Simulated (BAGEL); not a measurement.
**triplet BH3 at 6 levels**

Wanted: a comparison of 6 runs (UHF/STO-3G, UHF/3-21G, ROHF/6-31G*, UHF/6-31G*, ROHF/def2-TZVPPD, FCI/STO-3G) of triplet BH3. 

Program for the calculation: BAGEL 1.2.2.

12 further runs of the same task are left out: 12 set aside as unsound or not needed.

## Step 1: The structure to begin with

The species is BH3 (4 atoms), meant as a triplet with charge 0. As SMILES of the parent species, `[H]B([H])[H]`. The shape is that of a GFN2-xTB optimisation. That shape belongs to the parent species and isn't relaxed for this state.

Bond lengths: B1–H2 1.164 Å, B1–H3 1.165 Å, B1–H4 1.165 Å. Angles: H2–B1–H3 120.0°, H2–B1–H4 120.0°, H3–B1–H4 120.0°.

## Step 2: The energy at UHF/STO-3G (density fitting with qzvpp-jkfit) (run 1)

Input file job.json:

```json
{ "bagel" : [

{
  "title" : "molecule",
  "basis" : "sto-3g",
  "df_basis" : "qzvpp-jkfit",
  "angstrom" : true,
  "geometry" : [
    { "atom" : "B", "xyz" : [    0.000060,    0.000030,   -0.001400 ] },
    { "atom" : "H", "xyz" : [    1.163870,   -0.030320,    0.015280 ] },
    { "atom" : "H", "xyz" : [   -0.555340,    1.023410,   -0.018650 ] },
    { "atom" : "H", "xyz" : [   -0.608600,   -0.993120,    0.004770 ] }
  ]
},
{
  "title" : "uhf",
  "nopen" : 2
},
{
  "title" : "print",
  "file" : "orbitals.molden",
  "orbitals" : true
}

]}
```

Launch:

```sh
$ BAGEL_NUM_THREADS=1 BAGEL job.json > job.out
```

What it wrote:

```text
* using 1 threads per process

  ===============================================================
  ===============================================================

  *** Geometry ***

  { "atom" : "B", "xyz" : [      0.000113,      0.000057,     -0.002646 ] },
  { "atom" : "H", "xyz" : [      2.199396,     -0.057296,      0.028875 ] },
  { "atom" : "H", "xyz" : [     -1.049441,      1.933965,     -0.035243 ] },
  { "atom" : "H", "xyz" : [     -1.150087,     -1.876725,      0.009014 ] },

  Number of auxiliary basis functions:      129

  Since a DF basis is specified, we compute 2- and 3-index integrals:
    o Being stored without compression. Storage requirement is 0.000 GB

  Number of basis functions:        8
  Number of electrons      :        8

    * METHOD: MOLECULE                             0.01

  *** Open-shell HF ***

  === Nuclear Repulsion ===
     7.6030819077

      * DIIS with orbital gradients will be used.

  === UHF iteration (sto-3g) ===
      0        -25.79502638          0.04093290           0.00
      1        -25.81191052          0.01166607           0.00
      2        -25.81356931          0.00600494           0.00
[... 16 lines of this table left out ...]
     19        -25.81447936          0.00000001           0.00
    * SCF iteration converged.

    * S^2 (UHF) is 2.0046

    * Permanent dipole moment:
           (    0.333924,     0.545568,    -0.003848) a.u.

    * METHOD: UHF                                  0.03

    * METHOD: PRINT                                0.00

  ===============================================================
```

Run time: 0.18 s. Hardware: 1 thread of Arm Neoverse V2, shared host.

## Step 3: A single-point energy at UHF/3-21G (density fitting with qzvpp-jkfit) (run 2)

Input file hf.json:

```json
{ "bagel": [

{
  "title": "molecule",
  "basis": "3-21g",
  "df_basis": "qzvpp-jkfit",
  "angstrom": true,
  "geometry": [
    { "atom": "B", "xyz": [       0.000060,       0.000030,      -0.001400 ] },
    { "atom": "H", "xyz": [       1.163870,      -0.030320,       0.015280 ] },
    { "atom": "H", "xyz": [      -0.555340,       1.023410,      -0.018650 ] },
    { "atom": "H", "xyz": [      -0.608600,      -0.993120,       0.004770 ] }
  ]
},

{ "title": "uhf", "nopen": 2 },

{ "title": "print", "file": "orbitals.molden", "orbitals": true }

]}
```

Launch:

```sh
$ BAGEL_NUM_THREADS=1 BAGEL hf.json > hf.out
```

What it wrote:

```text
* using 1 threads per process

  ===============================================================
  ===============================================================

  *** Geometry ***

  { "atom" : "B", "xyz" : [      0.000113,      0.000057,     -0.002646 ] },
  { "atom" : "H", "xyz" : [      2.199396,     -0.057296,      0.028875 ] },
  { "atom" : "H", "xyz" : [     -1.049441,      1.933965,     -0.035243 ] },
  { "atom" : "H", "xyz" : [     -1.150087,     -1.876725,      0.009014 ] },

  Number of auxiliary basis functions:      129

  Since a DF basis is specified, we compute 2- and 3-index integrals:
    o Being stored without compression. Storage requirement is 0.000 GB

  Number of basis functions:       15
  Number of electrons      :        8

    * METHOD: MOLECULE                             0.01

  *** Open-shell HF ***

  === Nuclear Repulsion ===
     7.6030819077

      * DIIS with orbital gradients will be used.

  === UHF iteration (3-21g) ===
      0        -26.00564373          0.04896379           0.00
      1        -26.02871354          0.01342742           0.00
      2        -26.03126513          0.00656232           0.00
[... 15 lines of this table left out ...]
     18        -26.03264431          0.00000001           0.00
    * SCF iteration converged.

    * S^2 (UHF) is 2.0074

    * Permanent dipole moment:
           (    0.317540,     0.518528,    -0.005004) a.u.

    * METHOD: UHF                                  0.03

    * METHOD: PRINT                                0.00

  ===============================================================
```

It took 0.18 s on 1 thread of Arm Neoverse V2, shared host.

Runs 3 to 5 aren't shown in full; the table further down has their settings and results.

## Step 4: The energy at FCI/STO-3G (density fitting with qzvpp-jkfit) (run 6)

Input file input.json:

```json
{ "bagel": [

{
  "title": "molecule",
  "basis": "sto-3g",
  "df_basis": "qzvpp-jkfit",
  "angstrom": "true",
  "geometry": [
    { "atom": "B", "xyz": [    0.000060,    0.000030,   -0.001400 ] },
    { "atom": "H", "xyz": [    1.163870,   -0.030320,    0.015280 ] },
    { "atom": "H", "xyz": [   -0.555340,    1.023410,   -0.018650 ] },
    { "atom": "H", "xyz": [   -0.608600,   -0.993120,    0.004770 ] }
  ]
},
{
  "title": "hf"
},
{
  "title": "fci",
  "nstate": 1,
  "charge": 0,
  "ncore": 1,
  "nspin": 2
}

]}
```

Launch:

```sh
$ BAGEL_NUM_THREADS=1 BAGEL input.json > input.out
```

What it wrote:

```text
* using 1 threads per process

  ===============================================================
  ===============================================================

  *** Geometry ***

  { "atom" : "B", "xyz" : [      0.000113,      0.000057,     -0.002646 ] },
  { "atom" : "H", "xyz" : [      2.199396,     -0.057296,      0.028875 ] },
  { "atom" : "H", "xyz" : [     -1.049441,      1.933965,     -0.035243 ] },
  { "atom" : "H", "xyz" : [     -1.150087,     -1.876725,      0.009014 ] },

[... 25 lines left out ...]
    * SCF iteration converged.
[... 1 line left out ...]
    * Permanent dipole moment:
[... 39 lines left out ...]
     * ci vector, state   0, <S^2> = 2.0000
       22aa...    -0.9700429433
       22.a.a.     0.0808858554
       2a2a...    -0.0808323135
       a2aba..    -0.0744640708
       22.aa..    -0.0602250352
       2.2aa..     0.0595879667
       2.aa..2     0.0553493290

    * METHOD: FCI                                  0.01

  ===============================================================
```

Run time: 0.2 s. Hardware: 1 thread of Arm Neoverse V2, shared host.

## Step 5: The series

```
run                                                                level  start charge  start multiplicity  energy (Eh)  dipole moment (D)   ⟨S²⟩  wall time
  1                        UHF/STO-3G (density fitting with qzvpp-jkfit)             –                   –   -25.814479               1.63  2.005     0.18 s
  2                         UHF/3-21G (density fitting with qzvpp-jkfit)             –                   –   -26.032644               1.55  2.007     0.18 s
  3  ROHF/6-31G* (density fitting with qzvpp-jkfit, spherical functions)             –                   –   -26.177918               1.74  2.000     0.18 s
  4   UHF/6-31G* (density fitting with qzvpp-jkfit, spherical functions)             –                   –   -26.181170               1.65  2.008     0.18 s
  5                  ROHF/def2-TZVPPD (density fitting with qzvpp-jkfit)             –                   –   -26.197751               1.53  2.000      0.4 s
  6                        FCI/STO-3G (density fitting with qzvpp-jkfit)             0                   1   -25.862052                  –      –      0.2 s
```

## Step 6: Outcome

| quantity | value |
| --- | --- |
| run 6: total energy | -25.86205 Eh |

**Reading.** Against full CI in this basis: UHF +47.6 mEh. Over runs 1, 2, 3, 4, 5 the dipole moment (its size) runs from 1.53 D (ROHF/def2-TZVPPD) to 1.74 D (ROHF/6-31G*). In runs 1, 6 the basis is minimal, so the values are rough. All runs together took 1.3 s, the longest 0.4 s.
